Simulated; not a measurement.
Consider the substitution at a C–C bond: `C#CCCS` + `SS` → `C#CSS` + `CCS`.

Isolated molecules relaxed with PBE0-D4/def2-TZVP; ΔE leaves out vibrations. CCSD(T)/CBS adds triple-zeta CCSD(T) − MP2 to the extrapolated MP2 energy (def2 sets, frozen cores). This one scheme is used for every species. Each species was taken in one conformer, which may not be the lowest.

```json
{"level": "CCSD(T)/def2-TZVPP", "ΔE (kcal/mol)": "3.8"}
{"level": "HF/def2-QZVPP", "ΔE (kcal/mol)": "5.6"}
```

Problem. What does CCSD(T)/CBS give? (Estimate.)

Solution. Computed: +3.9 kcal/mol. The listed levels differ from it by -0.1, 1.7 kcal/mol.

Largest T1 diagnostic among the species: 0.014.

At CCSD(T), def2-SVP lies +1.0 kcal/mol from the extrapolated value and def2-TZVPP −0.1 kcal/mol. From r2SCAN to r2SCAN0 (25 % exact exchange), in def2-TZVPP and without D4, ΔE moves by +1.4 kcal/mol. In def2-TZVPP, CCSD(T) changes the Hartree–Fock value by −1.7 kcal/mol (the triples alone add −0.8 kcal/mol) and MP2 changes it by −2.5 kcal/mol.

CCSD(T)/CBS has its own doubt, a few kJ/mol and more with outer-core shells, so smaller differences from it don't rank the levels.

Wall times of runs on species here (4 to 11 atoms): CCSD(T)/def2-SVP single point (4 runs), 0.2 to 4.2 s each; PBE0-D4/def2-TZVP vibrational analysis (4 runs), 11 s to 2.4 min each. They ran on 2 to 4 threads of various Arm Neoverse and Intel Xeon processors (where recorded). Some hosts were shared, so the times are rough. The program was a development build.
